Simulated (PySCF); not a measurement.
# Dipole moment and polarisability of C3H7F

C3H7F.
Structure used (GFN2-xTB), in Å, numbered top down from 1:
```
atom  x, y, z in Å
C1    -1.2306    0.0018    0.4400
C2    -0.0145   -0.5316   -0.3054
C3     1.1643    0.4215   -0.1754
F4     2.2554   -0.0688   -0.8535
H5    -1.0100    0.1198    1.4984
H6    -2.0662   -0.6852    0.3381
H7    -1.5294    0.9691    0.0428
H8     0.2742   -1.5059    0.0939
H9    -0.2484   -0.6601   -1.3640
H10    1.4717    0.5408    0.8691
H11    0.9389    1.4013   -0.6100
```

The species is `CCCF` (C3H7F).

Level: CAM-B3LYP/def2-SVPD (PySCF), static field, nuclei fixed, core orbitals frozen in the response. The polarisability tensor in these axes (au):

```
x   43.14  0.39 -2.09
y    0.39 38.35  0.81
z   -2.09  0.81 37.93
```

Problem. What are the eigenvalues, a third of the trace, and Δα (Δα² = ½Σ(αi − αj)² over the three pairs)?

Solution. Principal values 36.71, 38.84 and 43.88 au; mean 39.81 au = 5.90 Å³ = 6.56 × 10⁻⁴⁰ C²·m²/J; Δα = 6.38 au (16 % of the mean).

Problem. What is the dipole moment, and where does it point?

Solution. (-1.76, 0.46, 0.90) D, 2.03 D in size, pointing from the negative to the positive side. Measured along this direction, the outermost atoms are F4 at the negative end and H6 at the positive end.

Problem. Form Σ f/ω² (atomic units) for the 8 lowest TDDFT singlets, given as eV and f, and set it beside the mean polarisability, which is this sum over all singlets: 9.05, 0.0106; 9.09, 0.0072; 9.38, 0.0035; 9.39, 0.0006; 9.92, 0.0051; 10.07, 0.0280; 10.11, 0.0351; 10.13, 0.1213.

Solution. They add up to 1.57 au, 3.9 % of the 39.81 au; the largest single term is 0.87 au, from the state at 10.13 eV. Terms in order: 0.10, 0.06, 0.03, 0.01, 0.04, 0.20, 0.25, 0.87 au. Higher excitations give the rest. The strengths listed sum to 0.211.

Problem. Molar refractivity from α?

Solution. Lorentz–Lorenz: R = (4π/3)N_A α = 2.5225 cm³/(mol·Å³) × 5.90 Å³ = 14.9 cm³/mol, in the limit of long wavelengths.

Problem. Orientational against electronic polarisability at 250 K (dilute gas, rigid molecules)?

Solution. In Gaussian units μ²/3kT = 39.86 Å³ against 5.90 Å³, a ratio of 6.76; the Debye molar polarisation (4π/3)N_A(α + μ²/3kT) is 115.4 cm³/mol, leaving out the vibrational part.

Problem. Directions of the eigenvectors, and the extent of the frame along each?

Solution. Largest value along (0.94, 0.02, -0.33), where the nuclei span 4.48 Å; middle along (0.14, 0.88, 0.46), 2.32 Å; least along (0.30, -0.48, 0.83), 1.79 Å. The response follows the extents in order.

One conformer (not necessarily the lowest) at the GFN2-xTB geometry, without solvent, vibrations or thermal averaging.

Timing: the TDDFT CAM-B3LYP/def2-SVPD run behind this (11 atoms in its input) took 11 s of wall time on one thread (processor not recorded).
